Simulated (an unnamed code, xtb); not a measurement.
Ranking isomers of C3H3F3

10 gas-phase structures of C3H3F3, found in a search over its isomers (lower ones may exist). Each was relaxed with GFN2-xTB; where two conformers were screened, the lower at r2SCAN-D4/def2-SVP is listed:

A. `F[C@@H]1CC1(F)F`, a singlet
B. `F[C@H]1[C@@H](F)[C@H]1F`, a singlet
C. `F/C=C/C(F)F`, a singlet
D. `CC(F)=C(F)F`, a singlet
E. `F[C@H]1[C@H](F)[C@H]1F`, a singlet
F. `F/C=C\C(F)F`, a singlet
G. `C=CC(F)(F)F`, a singlet
H. `F/C=C(/F)CF`, a singlet
I. `F/C=C(\F)CF`, a singlet
J. `FCC=C(F)F`, a singlet

Problem. Which do you expect lowest at r2SCAN-D4/def2-SVP, and how would the others follow?

Solution. Calculated order at r2SCAN-D4/def2-SVP: G (0.0), F (14.7), C (15.0), J (17.8), D (18.0), A (27.1), I (27.5), H (27.8), E (38.1), B (43.6) kcal/mol. Less than 1 kcal/mol parts F and C; J and D; A and I; I and H, so the order within those pairs means little.

Energies above the lowest of each column, in kcal/mol; the last columns are at PBE0-D3(BJ)/def2-SVP geometries and were run for some of them only (a dash: not run or not comparable):

```csv
structure,GFN2-xTB,HF/STO-3G,r2SCAN-D4/def2-SVP,PBE0-D3(BJ)/def2-SVP,CCSD(T)/def2-SVP + ΔMP2/def2-TZVPP
G,0.0,0.0,0.0,0.0,0.0
F,4.0,8.9,14.7,14.2,13.2
C,3.7,9.5,15.0,14.4,13.6
J,2.6,5.3,17.8,–,–
D,2.8,1.2,18.0,–,–
A,6.3,8.3,27.1,–,–
I,8.0,13.9,27.5,–,–
H,8.0,13.7,27.8,–,–
E,10.4,16.1,38.1,–,–
B,17.5,19.2,43.6,–,–
```

Every level run on G puts it lowest or level with the lowest. Some further structures that were screened fall inside this span and aren't listed. Flexible structures stand in one conformer each, not always the lowest. Frequencies (PBE0-D3(BJ)/def2-SVP) were run for C, F, G alone. ΔMP2 is the change of the MP2 energy from the smaller to the larger basis.

Over these structures GFN2-xTB departs from r2SCAN-D4/def2-SVP by 6.1 kcal/mol on average once a common shift is removed. The r2SCAN-D4/def2-SVP energy: about 1.4 s on a shared host (unnamed code).

Hardware for the timed runs behind this: 2 threads of Arm Neoverse V2. The machines were shared with other jobs. The unnamed code was a development build.
